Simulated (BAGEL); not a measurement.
**C5H9N (pivalonitrile) at HF/STO-3G (density fitting with cc-pvqz-jkfit)**

What is the energy change on altering one bond length of C5H9N (pivalonitrile) at HF/STO-3G (density fitting with cc-pvqz-jkfit)? 

Program for the calculation: BAGEL 1.2.2.

2 further runs of the same task are left out: 1 that didn't finish, 1 set aside as unsound or not needed.

### 1 The structure to begin with

C5H9N: 15 atoms, total charge 0, spin state singlet. As SMILES, `CC(C)(C)C#N`. The coordinates come from a PBE0-D4/def2-TZVP relaxation.

Bond lengths: C1–C2 1.531 Å, C2–C3 1.531 Å, C2–C4 1.531 Å, C2–C5 1.466 Å, C5–N6 1.150 Å, C1–H7 1.093 Å, C1–H8 1.091 Å, C1–H9 1.091 Å, C3–H10 1.091 Å, C3–H11 1.093 Å, C3–H12 1.091 Å, C4–H13 1.091 Å, C4–H14 1.093 Å, C4–H15 1.091 Å. Some angles: C1–C2–C3 110.4°, C1–C2–C4 110.4°, C1–C2–C5 108.6°, C3–C2–C4 110.4°, C3–C2–C5 108.6°, C4–C2–C5 108.6°, C2–C5–N6 180.0°, C2–C1–H7 109.3°, C2–C1–H8 111.1°, C2–C1–H9 111.1°.

### 2 A single-point energy at HF/STO-3G (density fitting with cc-pvqz-jkfit)

Input file job.json:

```json
{ "bagel" : [

{
  "title" : "molecule",
  "basis" : "sto-3g",
  "df_basis" : "cc-pvqz-jkfit",
  "angstrom" : "true",
  "geometry" : [
    { "atom" : "C", "xyz" : [      -0.570320,      -0.557460,       1.247450 ] },
    { "atom" : "C", "xyz" : [      -0.057950,       0.186120,       0.011010 ] },
    { "atom" : "C", "xyz" : [       1.472110,       0.153660,      -0.034410 ] },
    { "atom" : "C", "xyz" : [      -0.641880,      -0.431590,      -1.262420 ] },
    { "atom" : "C", "xyz" : [      -0.492870,       1.583980,       0.093630 ] },
    { "atom" : "N", "xyz" : [      -0.833980,       2.680430,       0.158520 ] },
    { "atom" : "H", "xyz" : [      -0.252250,      -1.601440,       1.197460 ] },
    { "atom" : "H", "xyz" : [      -1.659980,      -0.529960,       1.298830 ] },
    { "atom" : "H", "xyz" : [      -0.171850,      -0.117930,       2.163310 ] },
    { "atom" : "H", "xyz" : [       1.850770,       0.692510,      -0.904480 ] },
    { "atom" : "H", "xyz" : [       1.808650,      -0.883880,      -0.096200 ] },
    { "atom" : "H", "xyz" : [       1.901360,       0.603760,       0.862200 ] },
    { "atom" : "H", "xyz" : [      -0.295270,       0.098740,      -2.150890 ] },
    { "atom" : "H", "xyz" : [      -0.323950,      -1.474260,      -1.335440 ] },
    { "atom" : "H", "xyz" : [      -1.732620,      -0.402690,      -1.248560 ] }
  ]
},

{ "title" : "hf" },

{ "title" : "print", "file" : "orbitals.molden", "orbitals" : "true" }

]}
```

The run is started by

```sh
$ BAGEL_NUM_THREADS=1 BAGEL job.json > job.out
```

The program printed:

```text
* using 1 threads per process

  ===============================================================
  ===============================================================

  *** Geometry ***

  { "atom" : "C", "xyz" : [     -1.077749,     -1.053447,      2.357339 ] },
  { "atom" : "C", "xyz" : [     -0.109510,      0.351716,      0.020806 ] },
  { "atom" : "C", "xyz" : [      2.781885,      0.290375,     -0.065025 ] },
  { "atom" : "C", "xyz" : [     -1.212977,     -0.815587,     -2.385628 ] },
  { "atom" : "C", "xyz" : [     -0.931389,      2.993288,      0.176935 ] },
  { "atom" : "N", "xyz" : [     -1.575994,      5.065279,      0.299559 ] },
  { "atom" : "H", "xyz" : [     -0.476683,     -3.026283,      2.262871 ] },
  { "atom" : "H", "xyz" : [     -3.136908,     -1.001479,      2.454433 ] },
  { "atom" : "H", "xyz" : [     -0.324749,     -0.222855,      4.088063 ] },
  { "atom" : "H", "xyz" : [      3.497448,      1.308654,     -1.709219 ] },
  { "atom" : "H", "xyz" : [      3.417853,     -1.670291,     -0.181792 ] },
  { "atom" : "H", "xyz" : [      3.593050,      1.140941,      1.629322 ] },
  { "atom" : "H", "xyz" : [     -0.557979,      0.186592,     -4.064593 ] },
  { "atom" : "H", "xyz" : [     -0.612177,     -2.785948,     -2.523616 ] },
  { "atom" : "H", "xyz" : [     -3.274177,     -0.760974,     -2.359436 ] },

  Number of auxiliary basis functions:     1095

  Since a DF basis is specified, we compute 2- and 3-index integrals:
    o Being stored without compression. Storage requirement is 0.013 GB

  Number of basis functions:       39
  Number of electrons      :       46

    * METHOD: MOLECULE                             4.14

  *** RHF ***

  === Nuclear Repulsion ===
   228.2176710565

      * DIIS with orbital gradients will be used.

  === RHF iteration (sto-3g) ===
      0       -245.86124675          0.01952040           0.23
      1       -245.91451022          0.01750034           0.25
      2       -246.00887914          0.00135012           0.23
      3       -246.01021212          0.00027726           0.22
      4       -246.01027455          0.00007863           0.23
      5       -246.01028049          0.00000927           0.21
      6       -246.01028058          0.00000148           0.21
      7       -246.01028058          0.00000043           0.22
      8       -246.01028058          0.00000018           0.21
      9       -246.01028058          0.00000002           0.23
     10       -246.01028058          0.00000000           0.25
    * SCF iteration converged.

    * Permanent dipole moment:
           (   -0.377603,     1.213655,     0.071792) a.u.

    * METHOD: HF                                   3.08

    * METHOD: PRINT                                0.02

  ===============================================================
```

Wall time 8.1 s (1 thread of AMD EPYC, shared host); peak memory 0.13 GiB.

### 3 The distorted shape, same level

Input file hf.json:

```json
{ "bagel" : [

{
  "title" : "molecule",
  "basis" : "sto-3g",
  "df_basis" : "cc-pvqz-jkfit",
  "angstrom" : true,
  "geometry" : [
    { "atom" : "C", "xyz" : [       0.738604,      -0.592141,       1.230818 ] },
    { "atom" : "C", "xyz" : [       1.250974,       0.151439,      -0.005622 ] },
    { "atom" : "C", "xyz" : [       2.781034,       0.118979,      -0.051042 ] },
    { "atom" : "C", "xyz" : [       0.667044,      -0.466271,      -1.279052 ] },
    { "atom" : "C", "xyz" : [       0.816054,       1.549299,       0.076998 ] },
    { "atom" : "N", "xyz" : [       0.474944,       2.645749,       0.141888 ] },
    { "atom" : "H", "xyz" : [       1.056674,      -1.636121,       1.180828 ] },
    { "atom" : "H", "xyz" : [      -0.351056,      -0.564641,       1.282198 ] },
    { "atom" : "H", "xyz" : [       1.137074,      -0.152611,       2.146678 ] },
    { "atom" : "H", "xyz" : [       3.159694,       0.657829,      -0.921112 ] },
    { "atom" : "H", "xyz" : [       3.117574,      -0.918561,      -0.112832 ] },
    { "atom" : "H", "xyz" : [       3.210284,       0.569079,       0.845568 ] },
    { "atom" : "H", "xyz" : [       1.013654,       0.064059,      -2.167522 ] },
    { "atom" : "H", "xyz" : [       0.984974,      -1.508941,      -1.352072 ] },
    { "atom" : "H", "xyz" : [      -1.732620,      -0.402690,      -1.248560 ] }
  ]
},

{ "title" : "hf" },

{ "title" : "print", "file" : "orbitals.molden", "orbitals" : true }

]}
```

The run is started by

```sh
$ BAGEL_NUM_THREADS=1 BAGEL hf.json > hf.out
```

The program printed:

```text
* using 1 threads per process

  ===============================================================
  ===============================================================

  *** Geometry ***

  { "atom" : "C", "xyz" : [      1.395759,     -1.118984,      2.325909 ] },
  { "atom" : "C", "xyz" : [      2.363998,      0.286178,     -0.010624 ] },
  { "atom" : "C", "xyz" : [      5.255393,      0.224838,     -0.096455 ] },
  { "atom" : "C", "xyz" : [      1.260530,     -0.881124,     -2.417058 ] },
  { "atom" : "C", "xyz" : [      1.542119,      2.927751,      0.145505 ] },
  { "atom" : "N", "xyz" : [      0.897514,      4.999741,      0.268129 ] },
  { "atom" : "H", "xyz" : [      1.996824,     -3.091821,      2.231442 ] },
  { "atom" : "H", "xyz" : [     -0.663400,     -1.067017,      2.423003 ] },
  { "atom" : "H", "xyz" : [      2.148758,     -0.288393,      4.056633 ] },
  { "atom" : "H", "xyz" : [      5.970956,      1.243117,     -1.740649 ] },
  { "atom" : "H", "xyz" : [      5.891361,     -1.735829,     -0.213222 ] },
  { "atom" : "H", "xyz" : [      6.066558,      1.075403,      1.597892 ] },
  { "atom" : "H", "xyz" : [      1.915528,      0.121054,     -4.096023 ] },
  { "atom" : "H", "xyz" : [      1.861331,     -2.851485,     -2.555046 ] },
  { "atom" : "H", "xyz" : [     -3.274177,     -0.760974,     -2.359436 ] },

  Number of auxiliary basis functions:     1095

  Since a DF basis is specified, we compute 2- and 3-index integrals:
    o Being stored without compression. Storage requirement is 0.013 GB

  Number of basis functions:       39
  Number of electrons      :       46

    * METHOD: MOLECULE                             4.41

  *** RHF ***

  === Nuclear Repulsion ===
   224.8463412577

      * DIIS with orbital gradients will be used.

  === RHF iteration (sto-3g) ===
      0       -245.42478189          0.02417749           0.24
      1       -245.44683486          0.02533193           0.24
      2       -245.68251929          0.00161795           0.34
      3       -245.68439101          0.00056276           0.34
      4       -245.68454265          0.00023425           0.34
      5       -245.68457107          0.00006785           0.23
      6       -245.68457406          0.00002079           0.21
      7       -245.68457448          0.00000606           0.20
      8       -245.68457450          0.00000227           0.20
      9       -245.68457450          0.00000076           0.34
     10       -245.68457450          0.00000032           0.34
     11       -245.68457450          0.00000020           0.34
     12       -245.68457450          0.00000010           0.35
     13       -245.68457450          0.00000004           0.34
     14       -245.68457450          0.00000002           0.34
     15       -245.68457450          0.00000001           0.34
    * SCF iteration converged.

    * Permanent dipole moment:
           (   -0.697643,     1.192193,     0.024601) a.u.

    * METHOD: HF                                   5.28

    * METHOD: PRINT                                0.01

  ===============================================================
```

It took 11 s on 1 thread of AMD EPYC, shared host; peak memory 0.13 GiB.

### 4 Outcome

At HF/STO-3G (density fitting with cc-pvqz-jkfit):

| quantity | value |
| --- | --- |
| first shape: total energy | -246.01028 Eh |
| first shape: dipole moment | 3.24 D |
| first shape: HOMO energy | -10.69 eV |
| first shape: LUMO energy | 10.09 eV |
| first shape: HOMO–LUMO gap | 20.77 eV |
| distorted shape: total energy | -245.68457 Eh |
| distorted shape: dipole moment | 3.51 D |
| distorted shape: HOMO energy | -6.58 eV |
| distorted shape: LUMO energy | 2.95 eV |
| distorted shape: HOMO–LUMO gap | 9.52 eV |
| energy change with the C4–H15 bond stretched from 1.091 to 2.401 Å | 8.863 eV |

What this shows: One bond (distorted shape) is far stretched, which a spin-restricted single reference describes badly; a broken-symmetry solution may lie lower. With the C4–H15 bond stretched from 1.091 to 2.401 Å the energy rises by 8.86 eV (204 kcal/mol). The first shape isn't relaxed at this level, so the change isn't measured from a minimum. A restricted reference can't describe the breaking bond well at this length. The minimal basis adds a large error of its own.
